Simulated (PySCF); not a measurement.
**AlH3Cl− (SMILES [H][Al-]([H])([H])[Cl]) at CCSDT(Q)/STO-3G**

Aim: the energy change on altering one bond length of AlH3Cl− at CCSDT(Q)/STO-3G, from 2 runs. 

The results are computed with PySCF 2.14.0.

11 further runs of the same task are left out: 2 that didn't finish, 9 set aside as unsound or not needed.

## 1. The structure to begin with

AlH3Cl− has 5 atoms, charge -1, and is taken as a singlet. As SMILES, `[H][Al-]([H])([H])[Cl]`. Geometry: a GFN2-xTB relaxation, a rough one for these elements and not checked as a minimum.

Bond lengths: Al1–Cl2 2.096 Å, Al1–H3 1.609 Å, Al1–H4 1.608 Å, Al1–H5 1.609 Å. Angles: Cl2–Al1–H3 107.0°, Cl2–Al1–H4 107.2°, Cl2–Al1–H5 107.4°, H3–Al1–H4 111.6°, H3–Al1–H5 111.7°, H4–Al1–H5 111.8°.

## 2. The energy at CCSDT(Q)/STO-3G

File input.py:

```python
from pyscf import gto, scf, cc

mol = gto.M(
    atom='''
Al    -0.004630     0.000794    -0.253620
Cl     0.026173    -0.034695     3.707284
H      2.895249     0.022072    -1.165942
H     -1.465275     2.521632    -1.115770
H     -1.451518    -2.509802    -1.171933
''',
    max_memory=1860,
    verbose=4,
    charge=-1,
    basis='sto-3g',
    unit='bohr',
)

hf = scf.RHF(mol)
hf.conv_tol = 1e-10
hf.kernel()
if not hf.converged:
    hf = hf.newton().run(hf.mo_coeff, hf.mo_occ)

mycc = cc.CCSDT(hf, frozen=10)
mycc.kernel()
e_bracket, e_q = mycc.ccsdt_q()
energy = mycc.e_tot + e_q
print('E = %.10f Eh' % energy)
```

Run with:

```
$ OMP_NUM_THREADS=1 python input.py
```

The log of the run:

```text
PySCF version 2.14.0

[... 53 lines left out ...]
converged SCF energy = -695.309595817262
[... 16 lines left out ...]
WARN: A large `blksize` is being used, which may cause large memory consumption
[... 13 lines left out ...]
Init t2, MP2 energy = -695.345913943500  E_corr(MP2) -0.036318126238
[... 10 lines left out ...]
RCCSDT converged
[... 5 lines left out ...]
E = -695.3621276166 Eh
```

It took 2.3 s on 1 thread of Intel Xeon Platinum 8259CL at 2.50GHz (Skylake/Cascade Lake), shared host; peak memory 0.1 GiB.

## 3. The distorted shape

File calc.py:

```python
from pyscf import gto, scf, cc

mol = gto.M(
    atom=[
    ('Al', (-0.005710, 0.004176, -0.553413)),
    ('Cl', (0.013850, -0.018360, 1.961810)),
    ('H', (1.528840, 0.015436, -1.036193)),
    ('H', (-0.778650, 1.338146, -1.009643)),
    ('H', (-0.771370, -1.324374, -1.039363)),
],
    charge=-1,
    basis='sto-3g',
    verbose=3,
    max_memory=1860,
    spin=0,
)

mf = scf.RHF(mol)
mf.conv_tol = 1e-10
mf.kernel()
if not mf.converged:
    mf = mf.newton().run(mf.mo_coeff, mf.mo_occ)

mycc = cc.CCSDT(mf, frozen=10)
mycc.kernel()
e_bracket, e_q = mycc.ccsdt_q()
etot = mycc.e_tot + e_q
print('Final energy', etot)
```

Run with:

```
$ OMP_NUM_THREADS=1 python calc.py
```

The log of the run:

```text
converged SCF energy = -695.290698172912
_make_eris_incore_RCCSDT

WARN: A large `blksize` is being used, which may cause large memory consumption
      for storing contraction intermediates. If memory is sufficient, consider using
      `pyscf.cc.rccsdt_highm.RCCSDT` instead.

RCCSDT converged
E(RCCSDT) = -695.3453779431266   E_corr = -0.05467977021475847
E_corr(same-spin) = -0.000931478047725533
E_corr(oppo-spin) = -0.0537482921670329
_make_eris_incore_RCCSDT
Final energy -695.3453505648737
```

Run time: 2.1 s. Hardware: 1 thread of Intel Xeon Platinum 8259CL at 2.50GHz (Skylake/Cascade Lake), shared host; peak memory 0.1 GiB.

## 4. Summary of results

At CCSDT(Q)/STO-3G, 10 core orbitals frozen:

| quantity | value |
| --- | --- |
| first shape: total energy | -695.36213 Eh |
| first shape: HOMO energy (Hartree–Fock orbitals) | -2.13 eV |
| first shape: LUMO energy (Hartree–Fock orbitals) | 20.18 eV |
| first shape: HOMO–LUMO gap (to an unbound level, set by the basis) | 22.31 eV |
| first shape: correlation energy (10 core orbitals frozen) | -52.5 mEh |
| first shape: T1 diagnostic | 0.005 |
| distorted shape: total energy | -695.34535 Eh |
| distorted shape: HOMO energy (Hartree–Fock orbitals) | -2.17 eV |
| distorted shape: LUMO energy (Hartree–Fock orbitals) | 16.02 eV |
| distorted shape: HOMO–LUMO gap (to an unbound level, set by the basis) | 18.18 eV |
| distorted shape: correlation energy (10 core orbitals frozen) | -54.7 mEh |
| distorted shape: T1 diagnostic | 0.006 |
| energy change with the Al1–Cl2 bond stretched from 2.096 to 2.515 Å | 0.457 eV |

**Reading.** With the Al1–Cl2 bond stretched from 2.096 to 2.515 Å the energy rises by 0.46 eV (10.5 kcal/mol). The first shape isn't relaxed at this level, so the change isn't measured from a minimum. The minimal basis adds a large error of its own. Mulliken charges (distorted shape) of the mean-field density run from -0.74 on Cl2 to +0.82 on Al1.
